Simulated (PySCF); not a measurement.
An unknown is described by computed data only.

Formula: C5H7O; charge -1.

| Property | Result |
| --- | --- |
| 13C NMR | chemical shifts (computed TMS as zero) by class: 166.3 (1 C), 156.0 (1 C), 96.8 (1 C), 74.9 (1 C), 35.4 (1 C) ppm [GIAO PBE0/pcSseg-1] |
| NMR, other nuclei | isotropic shieldings of nuclei other than C and H, by class: 4 (1 O) ppm [GIAO PBE0/pcSseg-1] |
| Rotational structure | rotational constants A, B, C: 11.898, 1.684, 1.624 GHz [GFN2-xTB] |
| Couplings | largest of the computed one-bond spin–spin couplings (means over like bonds): 13C–1H +161.6, 13C–1H +157.2, 13C–1H +156.1, 13C–1H +155.1, 13C–1H +136.4, 13C–1H +132.3 (×2), 13C–13C +86.8, 13C–13C +76.4 Hz [B3LYP/pcJ-1, spin–dipole term left out] |
| 1H NMR | chemical shifts (computed TMS as zero) by class: 8.30 (1 H), 6.09 (1 H), 4.03 (1 H), 3.83 (1 H), 3.05 (2 H), 1.87 (1 H) ppm [GIAO PBE0/pcSseg-1] |

The electronic properties come from PySCF, for the isolated species, density fitting. Levels stand in brackets. Isolated species at its GFN2-xTB geometry (one conformer only). The HOMO energy is positive, so at this level the finite basis confines the outermost electrons. No diffuse functions stand in pcJ-1 and pcSseg-1, which bears on an anion's orbital energies. NMR classes are plain means over equivalent atoms (diastereotopic ones count apart unless rotation or inversion swaps them), as if these changed places fast.

Q: Propose a structure and show how it fits.

A: Numbering: `[CH2:1]=[CH:2][CH2:3]/[CH:4]=[CH:5]\[O-:6]`. 5 carbons fall into 5 classes; from least to most shielded: vinylic carbon bearing oxygen [C5] (166.3 ppm), alkene CH carbon [C2] (156.0 ppm), terminal =CH2 carbon [C1] (96.8 ppm), carbon bonded to 2 C and H [C4] (74.9 ppm), allylic carbon [C3] (35.4 ppm). Hydrogen classes from least to most shielded: 1 H on a vinylic carbon bearing oxygen, C5 (8.30 ppm), 1 H on an alkene CH carbon, C2 (6.09 ppm), 1 H on a terminal =CH2 carbon, C1 (4.03 ppm), 1 H on a terminal =CH2 carbon, C1 (3.83 ppm), 2 H on an allylic carbon, C3 (3.05 ppm, a mean of values up to 2.1 ppm apart in this geometry), 1 H on a carbon bonded to 2 C and H, C4 (1.87 ppm). The other shieldings belong to: 4 ppm, enolate oxygen [O6]. The couplings run between: +161.6 Hz, carbon bonded to 2 C and H [C4] and its hydrogen; +157.2 Hz, alkene CH carbon [C2] and its hydrogen; +156.1 Hz, terminal =CH2 carbon [C1] and its hydrogen; +155.1 Hz, terminal =CH2 carbon [C1] and its hydrogen; +136.4 Hz, vinylic carbon bearing oxygen [C5] and its hydrogen; +132.3 Hz, allylic carbon [C3] and its hydrogen (with 1 like pair); +86.8 Hz, carbon bonded to 2 C and H [C4] and vinylic carbon bearing oxygen [C5]; +76.4 Hz, terminal =CH2 carbon [C1] and alkene CH carbon [C2]. The optimised geometry has point group C1 and is an asymmetric top. Structure: `C=CC/C=C\[O-]`. Computed isomers that give other values at the same levels: `CC#CCC[O-]` (13C chemical shifts (computed TMS as zero) by class: 98.3 (1 C), 93.9 (1 C), 73.2 (1 C), 37.6 (1 C), 7.2 (1 C) ppm); `C=C[C@@H]1C[C@H]1[O-]` (rotational constant A: 8.660 GHz; this holds for the one conformer computed). The assignments are read from this structure; whether some other isomer fits the data as well wasn't checked.

Shape of the structure used: `[CH2:1]=[CH:2][CH2:3]/[CH:4]=[CH:5]\[O-:6]`: C1–C2–C3–C4 108°, C2–C3–C4–C5 112°.

Time and hardware: 4 timed runs behind this (inputs of 13 atoms) took 13 to 65 s of wall time each, on one thread of Arm Neoverse V1 (where recorded). Among them: PBE0/pcSseg-1 NMR shielding (2 runs), 13 to 17 s each; B3LYP/pcJ-1 indirect spin-spin coupling, 33 s. This isn't a like-for-like benchmark. Some hosts were shared, so the times are rough.
